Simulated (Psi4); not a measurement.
**CH3NaS (SMILES C[S][Na]): PBE0/cc-pVTZ (sweep point 3)**

Aim: the energy change on altering one bond length of CH3NaS at PBE0/cc-pVTZ (sweep point 3), from 2 runs. 

The calculation is run with Psi4 1.11.

### 1 The molecule

CH3NaS has 6 atoms, charge 0, and is taken as a singlet. As SMILES, `C[S][Na]`. The shape is that of a PBE0-D4/def2-TZVP optimisation.

Bond lengths: C1–S2 1.822 Å, S2–Na3 2.478 Å, C1–H4 1.092 Å, C1–H5 1.092 Å, C1–H6 1.092 Å. Angles: C1–S2–Na3 107.5°, S2–C1–H4 108.5°, S2–C1–H5 112.2°, S2–C1–H6 112.2°, H4–C1–H5 107.6°, H4–C1–H6 107.6°, H5–C1–H6 108.6°.

### 2 A single-point energy at PBE0/cc-pVTZ (sweep point 3)

Contents of calc.dat:

```
memory 1600 mb

molecule molecule1 {
  0 1
  C     -0.413100     0.331700    -0.391900
  S     -0.168900    -1.222400     0.527100
  Na     2.035300    -1.083000     1.651500
  H     -1.385700     0.292700    -0.886900
  H      0.344900     0.476700    -1.165000
  H     -0.412500     1.204300     0.265200
  symmetry c1
}

set puream true
set scf_type pk
set dft_radial_points 99
set dft_spherical_points 590

E, wfn = energy('pbe0/cc-pVTZ', return_wfn=True)
```

The run is started by

```sh
psi4 -n 1 calc.dat calc.out
```

calc.out:

```text
[...]
  Running in c1 symmetry.
[...]
  Nuclear repulsion =  100.027039278188283
[...]
  Multiplicity = 1
[...]
  Nalpha       = 18
  Nbeta        = 18
[...]
    Number of basis functions: 140
[...]
   @RKS iter   1:  -599.90451860080725   -2.79914e-01   4.87812e-03 ADIIS/DIIS
[...]
   @RKS iter   9:  -600.16250603531125   -9.42441e-08   4.76617e-07 DIIS
[...]
    Orbital Energies [Eh]
    ---------------------
    Doubly Occupied:
       1A    -88.947065     2A    -38.604046     3A    -10.201328
       4A     -7.904780     5A     -5.842620     6A     -5.836996
       7A     -5.835453     8A     -2.282649     9A     -1.195422
      10A     -1.194715    11A     -1.192522    12A     -0.719945
      13A     -0.564697    14A     -0.388795    15A     -0.388103
      16A     -0.306120    17A     -0.188644    18A     -0.174162
[...]
  @RKS Final Energy:  -600.16250603531125
   => Energetics <=
    Nuclear Repulsion Energy =            100.0270392781882833
    One-Electron Energy =               -1031.9494605646291348
    Two-Electron Energy =                 366.8620139838139949
    DFT Exchange-Correlation Energy =     -35.1020987326844249
    Empirical Dispersion Energy =           0.0000000000000000
    VV10 Nonlocal Energy =                  0.0000000000000000
    Total Energy =                       -600.1625060353112531
[...]
 Multipole Moments:
 ------------------------------------------------------------------------------------
     Multipole            Electronic (a.u.)      Nuclear  (a.u.)        Total (a.u.)
 ------------------------------------------------------------------------------------
 L = 1.  Multiply by 2.5417464519 to convert [e a0] to [Debye]
 Dipole X            :          6.9856020           -4.2214471            2.7641549
 Dipole Y            :         -4.0052976            4.4087439            0.4034463
 Dipole Z            :          5.8143262           -4.5197558            1.2945704
 Magnitude           :                                                    3.0788364
[...]
```

Run time: 59 s. Hardware: 1 thread of Intel Xeon Platinum 8259CL at 2.50GHz (Skylake/Cascade Lake), shared host; peak memory 1.6 GiB.

### 3 The distorted shape

Contents of job.dat:

```
memory 1600 MB

molecule molecule1 {
  0 1
  C      0.364956     0.362899     0.004088
  S      0.609156    -1.191201     0.923088
  Na     2.813356    -1.051801     2.047488
  H     -1.385700     0.292700    -0.886900
  H      1.122956     0.507899    -0.769012
  H      0.365556     1.235499     0.661188
  units angstrom
  symmetry c1
}

set basis cc-pVTZ
set puream true
set scf_type pk
set dft_radial_points 99
set dft_spherical_points 590

e_tot, wfn = energy("pbe0", return_wfn=True)
print_variables()
```

The run is started by

```sh
psi4 -n 1 job.dat job.out
```

job.out:

```text
[...]
  Running in c1 symmetry.
[...]
  Nuclear repulsion =   97.582993596831670
[...]
  Multiplicity = 1
[...]
  Nalpha       = 18
  Nbeta        = 18
[...]
    Number of basis functions: 140
[...]
   @RKS iter   1:  -599.66054367511254   -2.44824e-01   5.34732e-03 ADIIS/DIIS
[...]
   @RKS iter  10:  -600.04310823360095   -4.29106e-08   2.57521e-07 DIIS
[...]
    Orbital Energies [Eh]
    ---------------------
    Doubly Occupied:
       1A    -88.969587     2A    -38.621934     3A    -10.258692
       4A     -7.926484     5A     -5.864220     6A     -5.859312
       7A     -5.856782     8A     -2.299976     9A     -1.212693
      10A     -1.212004    11A     -1.210205    12A     -0.717688
      13A     -0.566608    14A     -0.402005    15A     -0.334600
      16A     -0.281352    17A     -0.192112    18A     -0.190015
[...]
  @RKS Final Energy:  -600.04310823360095
   => Energetics <=
    Nuclear Repulsion Energy =             97.5829935968316704
    One-Electron Energy =               -1026.5012052281449542
    Two-Electron Energy =                 363.8413440757133799
    DFT Exchange-Correlation Energy =     -34.9662406780010642
    Empirical Dispersion Energy =           0.0000000000000000
    VV10 Nonlocal Energy =                  0.0000000000000000
    Total Energy =                       -600.0431082336009467
[...]
 Multipole Moments:
 ------------------------------------------------------------------------------------
     Multipole            Electronic (a.u.)      Nuclear  (a.u.)        Total (a.u.)
 ------------------------------------------------------------------------------------
 L = 1.  Multiply by 2.5417464519 to convert [e a0] to [Debye]
 Dipole X            :          8.3455621           -4.9295221            3.4160400
 Dipole Y            :         -4.2858538            4.3803510            0.0944972
 Dipole Z            :          6.6777630           -4.8801273            1.7976357
 Magnitude           :                                                    3.8613149
[...]
```

Run time: 63 s. Hardware: 1 thread of Intel Xeon Platinum 8259CL at 2.50GHz (Skylake/Cascade Lake), shared host; peak memory 1.6 GiB.

### 4 What came out

At PBE0/cc-pVTZ (sweep point 3):

| quantity | value |
| --- | --- |
| first shape: total energy | -600.16251 Eh |
| first shape: dipole moment | 7.83 D |
| first shape: HOMO energy | -4.74 eV |
| first shape: LUMO energy | -1.63 eV |
| first shape: HOMO–LUMO gap | 3.11 eV |
| distorted shape: total energy | -600.04311 Eh |
| distorted shape: dipole moment | 9.81 D |
| distorted shape: HOMO energy | -5.17 eV |
| distorted shape: LUMO energy | -1.87 eV |
| distorted shape: HOMO–LUMO gap | 3.30 eV |
| energy change with the C1–H4 bond stretched from 1.092 to 1.966 Å | 3.249 eV |

In words: One bond (distorted shape) is far stretched, which a spin-restricted single reference describes badly; a broken-symmetry solution may lie lower. With the C1–H4 bond stretched from 1.092 to 1.966 Å the energy rises by 3.25 eV (75 kcal/mol). A restricted reference can't describe the breaking bond well at this length.
